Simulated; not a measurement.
The gradient vanishes at this geometry of [hydrogen isocyanide]+.

```xyz
3

C      1.1025     0.1751     0.0679
N     -0.0469    -0.0074    -0.0029
H     -1.0556    -0.1676    -0.0651
```
Charge +1, spin multiplicity 2.

Question: Is this stationary point a minimum or a saddle point for frozen-core CCSD(T)/6-31G, unrestricted? Give the evidence from the Hessian.

Answer: Minimum. Vibrational wavenumbers (cm⁻¹): 614, 614, 2173, 3578. <S²> of the reference determinant is 1.24 against 0.75 for a pure state, so the reference is strongly spin-contaminated; coupled cluster usually removes much of this, though not all. The T1 diagnostic is 0.070, a warning sign for a single-reference method.
